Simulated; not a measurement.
The gradient vanishes at this geometry of [SiF4]+.

```xyz
5

F      1.6105    -0.1458     0.2574
Si     0.1430     0.1526    -0.0129
F     -0.2763     1.5692    -0.3773
F     -0.8758    -0.5769     1.0455
F     -0.6014    -0.9990    -0.9127
```
Charge +1, spin multiplicity 2.

Q: A frequency calculation with PBE0/def2-TZVP, unrestricted as run follows. What does it show?

A: Minimum. Vibrational wavenumbers (cm⁻¹): 191, 276, 294, 299, 363, 516, 761, 1061, 1187. No other multiplicity that converged ends lower. At this point <S²> = 0.76.
